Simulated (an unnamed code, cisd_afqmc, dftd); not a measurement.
Reaction: CHN (formonitrile, SMILES C#N) → CHN+ (parent SMILES C#N, doublet) + e-
Each species at its own B3LYP-D3(BJ)/def2-TZVP minimum (unnamed code).

Property: adiabatic ionisation energy (0 K, harmonic B3LYP-D3(BJ) zero-point energies), in eV. Open shells are spin-unrestricted; no spin-orbit coupling. Correlated methods leave the cores frozen. Rows without X2C or -DK are non-relativistic. AFQMC/CISD: phaseless, guided by CISD from CCSD amplitudes; bars are statistical, one sigma. Outlying blocks are dropped, and bars are widened where a walk drifts. Over all cases where full CI ran beside it in this data, AFQMC minus full CI had a median of +0.1 mEh and passed +0.4 mEh in a tenth of the cases. CBS(X,Y): correlation extrapolated as X^-3, Hartree-Fock from the larger set (Q,5: extrapolated as (X+1)exp(-9√X)). A bracket is a step between two methods taken in the basis named. Functionals run without relativity, which enters their misses. '+ core + X2C': CCSD(T) terms for core correlation (cc-pwCVTZ) and scalar relativity (cc-pVTZ-DK). The UHF reference of CHN+ (parent SMILES C#N, doublet) is spin-contaminated (<S^2> up to 0.04 over the pure value in the sets run).

Measured: 13.60 eV (CCCBDB table in ASE).

| level | program | adiabatic ionisation energy (eV) | error against that value |
|---|---|---|---|
| PBE-D3(BJ)/def2-TZVPD | unnamed code + dftd3 | 13.46 | -0.14 |
| r2SCAN-D4/def2-TZVPD | unnamed code + dftd4 | 13.37 | -0.23 |
| r2SCAN/def2-TZVPD | unnamed code | 13.36 | -0.24 |
| B3LYP/def2-TZVPD | unnamed code | 13.47 | -0.13 |
| MP2/cc-pVDZ | unnamed code | 13.50 | -0.10 |
| CCSD/cc-pV5Z | unnamed code | 13.42 | -0.18 |
| CCSD(T)/cc-pVQZ | unnamed code | 13.52 | -0.08 |
| CCSDT(Q)/cc-pVTZ | unnamed code | 13.40 | -0.20 |
| CCSDTQ/cc-pVDZ | unnamed code | 13.08 | -0.52 |
| AFQMC/CISD/cc-pVDZ | cisd_afqmc | 13.08 ± 0.02 | -0.52 |
| AFQMC/CISD/cc-pVTZ | cisd_afqmc | 13.43 ± 0.03 | -0.17 |
| CCSD(T)/CBS(cc-pVQZ,cc-pV5Z) + [CCSDTQ - CCSD(T)]/cc-pVDZ + core + X2C | unnamed code | 13.60 | 0.00 |
| CCSD(T)/CBS(cc-pVQZ,cc-pV5Z) + [CCSDT(Q) - CCSD(T)]/cc-pVTZ + [CCSDTQ - CCSDT(Q)]/cc-pVDZ + core + X2C | unnamed code | 13.60 | 0.00 |
